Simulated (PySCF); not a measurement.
Gas-phase reaction: Al(CH3)2OH + 2 C3H5 (allyl) = Al(CH3)3 + 4 CH2 + CO

Computed with PySCF and rigid-rotor harmonic-oscillator thermochemistry at 1 bar. S°(298 K) at PBE0/def2-TZVP differs from the NASA 1993 table for C3H5 (allyl) (-17 J/mol/K); whether the harmonic model or the table's entry is off was not settled. † marks an energy on the PBE0/def2-TZVP geometry and frequencies; other levels use their own. MP2 freezes the core. 6-31G* has spherical d functions here. Open shells (unrestricted): C3H5 (allyl) (multiplicity 2), CH2 (multiplicity 3); the rest are closed-shell singlets. B3LYP is the form with VWN-RPA correlation. Methyl groups turn as free rotors in Al(CH3)2OH, Al(CH3)3. Al(CH3)2OH: computed as isolated molecules; such fragments, hydroxides, amides, oligomers or adducts are transient or little studied in the gas. MP2 isn't extrapolated to the basis-set limit; its ΔH°(298 K) is 1304.1 kJ in def2-SVP and 1369.1 kJ in def2-TZVPP. The harmonic model lacks anharmonicity and excited electronic states, which grow with temperature; levels with a mode under 35 cm⁻¹ are left out. Warning, spin contamination: C3H5 (allyl) (HF/6-31G*, MP2/def2-SVP†).

```tsv
level	ΔE electronic, kJ	ΔH°(298 K), kJ	ΔS°(298 K), J/K	ΔG°(1400 K), kJ
B3LYP/def2-TZVP†	1495	1423	466	762
BLYP/def2-TZVP†	1497	1425	466	763
HF/6-31G*	1035	962	468	300
M06-2X/def2-TZVP†	1461	1389	466	727
MP2/def2-SVP†	1376	1304	466	642
PBE/def2-TZVP†	1541	1469	466	807
PBE0/def2-TZVP	1502	1430	466	769
LDA/def2-TZVP†	1784	1712	466	1050
```
ΔH° is lowest at HF/6-31G* and highest at LDA/def2-TZVP†. No reference value is set beside these.
